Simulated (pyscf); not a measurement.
## Hydrogen abstraction: H₂O (SMILES O) + F• (SMILES [F]) → OH• (SMILES [OH]) + HF (SMILES F)

Gas phase, doublet surface, charge 0. Bonds broken: O1–H2. Bonds formed: H2–F4. Single points on ωB97X-D3(BJ)/def2-SVP structures (PySCF, gas phase).

Transition state (Å):

```xyz
4

O      0.5834     1.1849     0.0734
H      0.2163     0.4846    -0.6038
H      0.6623     0.6901     0.9062
F     -0.2356    -0.4720    -1.3259
```

One imaginary mode, 1707i cm⁻¹; descent along it reached the two sides named, in the forms told below.

| bond | change | reactant side (Å) | saddle | product side |
|---|---|---|---|---|
| O1–H2 | breaks | 0.964 | 1.041 | 1.812 |
| H2–F4 | forms | 2.189 | 1.281 | 0.933 |

Electronic energies relative to the separated reactants (kcal/mol):

```
level                   barrier  reaction energy  reverse barrier
----------------------  -------  ---------------  ---------------
ωB97X-D3(BJ)/def2-TZVP      2.1            -15.1             17.1
PBE/def2-TZVP             -17.7            -17.1             -0.6
r²SCAN/def2-TZVP           -6.8            -16.5              9.7
B3LYP-D3(BJ)/def2-TZVP     -4.1            -15.9             11.9
PBE0-D3(BJ)/def2-TZVP      -1.4            -15.0             13.6
M06-2X/def2-TZVP            5.4            -14.8             20.2
ωB97M-D3(BJ)/def2-TZVP      2.7            -14.8             17.5
HF/def2-TZVP               25.6             -9.3             34.8
```

With ωB97M-D3(BJ)/def2-TZVP energies and thermal terms (ideal gas, 1 atm, RRHO with modes under 100 cm⁻¹ raised to 100, one conformer, R ln 2 for rigid chiral ones), in kcal/mol:

```tsv
T (K)	ΔH‡	ΔG‡	ΔH	ΔG
298	-0.4	6.4	-16.8	-17.6
600	-0.9	13.6	-16.6	-18.6
900	-1.1	20.9	-16.5	-19.6
1200	-1.1	28.2	-16.6	-20.6
```

On the product side the descent ends in a complex, 6.4 kcal/mol under the separated species and 23.5 kcal/mol under the saddle at ωB97X-D3(BJ)/def2-TZVP. At PBE, r²SCAN, B3LYP-D3(BJ), PBE0-D3(BJ) this geometry lies under the reactants; that is no barrier but a single point on another level's saddle. Whether such a level has a saddle of its own, and where, was not searched. At PBE this geometry lies under the separated products too, so its negative reverse value is no barrier either. This is the saddle that the search found; another between the same sides may lie lower. The angle at the transferred H is 173°. Left out: orbital degeneracy and the spin-orbit lowering of F, OH.
